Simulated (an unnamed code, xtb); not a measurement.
# Relaxing a trial structure of C2F2O−

The starting geometry of this gas-phase doublet has its atoms placed at random.

| atom | x (Å) | y (Å) | z (Å) |
| --- | --- | --- | --- |
| C | -1.0465 | -1.3989 | 0.6389 |
| C | -0.7582 | 0.5882 | 0.0395 |
| F | 0.0798 | 0.3149 | -1.0768 |
| F | -1.4339 | -0.3884 | -0.5818 |
| O | 0.2653 | -1.6827 | 0.8932 |

Q: Guess where an optimisation with r2SCAN-D4/def2-SVPD ends from this start.

A: It ends as `[O-][C]=C(F)F`. Contacts that close: C1–C2 (2.10 → 1.33 Å).

The energy falls by 6.28 eV over 21 steps:

```json
{"step": "1", "E − E(last) (eV)": "6.282"}
{"step": "3", "E − E(last) (eV)": "1.724"}
{"step": "5", "E − E(last) (eV)": "1.035"}
{"step": "8", "E − E(last) (eV)": "0.889"}
{"step": "10", "E − E(last) (eV)": "0.493"}
{"step": "12", "E − E(last) (eV)": "0.096"}
{"step": "14", "E − E(last) (eV)": "0.002"}
{"step": "17", "E − E(last) (eV)": "0.000"}
{"step": "19", "E − E(last) (eV)": "0.000"}
{"step": "21", "E − E(last) (eV)": "0.000"}
```

Final geometry (Å):

```xyz
5

C    -0.6275   -1.1851    0.6539
C    -0.7736   -0.2507   -0.2785
F     0.2177    0.4712   -0.9555
F    -1.9711    0.1684   -0.8170
O     0.2610   -1.7708    1.3102
```

From the same start GFN2-xTB reaches the same bonding as this run.

From so rough a start the end depends on the optimiser's path, so another program may land elsewhere. No frequencies were run, so the end isn't proven a minimum. Open shells are spin-unrestricted. Run with the unnamed code, 2.1 min on 2 threads of Arm Neoverse V1, on a shared host.
